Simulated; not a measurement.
CdGa₂Te₄ (I-4, No. 82) was calculated with PBEsol (plane waves, PAW).

Numerical settings: plane-wave cutoff 520 eV, 8×8×8 k mesh, Fermi–Dirac smearing 0.01 eV, scalar-relativistic PAW data made under PBE.

Cell (measured lattice):

```yaml
crystal:
  lattice:
    - [-3.04650, 3.04650, 5.90500]
    - [3.04650, -3.04650, 5.90500]
    - [3.04650, 3.04650, -5.90500]
  atoms:
    - { symbol: Cd, position: [0.00000, 0.00000, 0.00000] }
    - { symbol: Ga, position: [0.75000, 0.25000, 0.50000] }
    - { symbol: Ga, position: [0.50000, 0.50000, 0.00000] }
    - { symbol: Te, position: [0.39500, 0.40500, 0.53000] }
    - { symbol: Te, position: [0.59500, 0.12500, 0.99000] }
    - { symbol: Te, position: [0.87500, 0.86500, 0.47000] }
    - { symbol: Te, position: [0.13500, 0.60500, 0.01000] }
```

What does this level give for the band gap?


band gap: 1.28 eV

Note: cell and atoms aren't relaxed at this level (largest force component 0.45 eV/Å, pressure 1.9 GPa).

Spin–orbit coupling is not included; with these elements it can move the gap by several tenths of an eV or more.

Computed values are for the static lattice.
